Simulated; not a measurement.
Compare A (`C=C=C(C)C`) with its isomer B (`C=C1CCC1`).

Program: an electronic-structure code. Geometries: PBE0-D4/def2-TZVP. ΔE: electronic, gas phase. CCSD(T)/CBS is the MP2 limit (def2-TZVPP, def2-QZVPP) plus CCSD(T) − MP2 in def2-TZVPP, frozen cores. DFT in def2-TZVPP. B3LYP here is the variant with VWN-RPA as its local correlation; programs differ in this.

A:

```xyz
13

C    -1.457   -0.554   -1.824
C    -0.667   -0.254   -0.835
C     0.125    0.047    0.156
C     0.863    1.354    0.203
C     0.341   -0.896    1.304
H    -2.513   -0.299   -1.803
H    -1.090   -1.071   -2.706
H     0.592    1.914    1.104
H     0.646    1.970   -0.668
H     1.944    1.181    0.247
H     0.049   -0.423    2.248
H     1.401   -1.156    1.391
H    -0.233   -1.814    1.184
```

B:

```xyz
13

C    -1.718    0.003    0.997
C    -0.599    0.117    0.304
C     0.830    0.449    0.667
C     1.265   -0.269   -0.633
C    -0.205   -0.223   -1.115
H    -1.752    0.239    2.056
H    -2.638   -0.335    0.533
H     1.209    0.067    1.616
H     1.023    1.525    0.623
H     1.596   -1.290   -0.441
H     2.007    0.233   -1.254
H    -0.632   -1.128   -1.552
H    -0.385    0.612   -1.800
```

(1) Which isomer does CCSD(T)/CBS put lower? Give the gap. (Estimate.)

(2) Give E(B) − E(A) in kJ/mol with PBE0-D4, CCSD(T)/def2-TZVPP, CCSD(T)/def2-SVP, PBE-D4, MP2/def2-TZVPP, B3LYP, CCSD/def2-TZVPP. (Estimate.)

(3) Does the order hold for the free energy at 298.15 K (harmonic terms from PBE0-D4)? (Estimate.)

Largest T1 diagnostic: 0.011.

Answers

(1) The program gave: B, by 11.1 kJ/mol.

(2) The calculation gave: PBE0-D4 -18.8, CCSD(T)/def2-TZVPP -12.3, CCSD(T)/def2-SVP -13.9, PBE-D4 -8.2, MP2/def2-TZVPP -17.1, B3LYP 6.3, CCSD/def2-TZVPP -13.8. The order is the other way round with B3LYP.

(3) The program gave: Yes: G(B) − G(A) = -2.1 kJ/mol.

From r2SCAN to r2SCAN0 (25 % exact exchange), in def2-TZVPP and without D4, E(B) − E(A) moves by −9.9 kJ/mol. Leaving LDA and LC-ωPBE aside and taking each functional with its dispersion term where it has one, the values, not all of them listed here, spread over 38.4 kJ/mol, from PBE-QIDH to BLYP-D4. LDA lies −15.4 kJ/mol from PBE without D4.

Wall times of runs on species here (13 atoms): BLYP-D4/def2-TZVPP single point (2 runs), 1.5 to 2.2 s each; PBE-D4/def2-TZVPP single point (2 runs), 2.1 to 2.6 s each; PBE0-D4/def2-TZVPP single point (2 runs), 2 to 2.9 s each; MP2/def2-QZVPP single point (2 runs), 23 to 29 s each; PBE0-D4/def2-TZVP relaxation (2 runs), 21 to 50 s each; PBE0-D4/def2-TZVP vibrational analysis (2 runs), 2.5 to 2.8 min each. They ran on 4 threads of Arm Neoverse V1 or Intel Xeon Platinum 8375C. The hosts were shared, so the times are rough. The program was a development build.
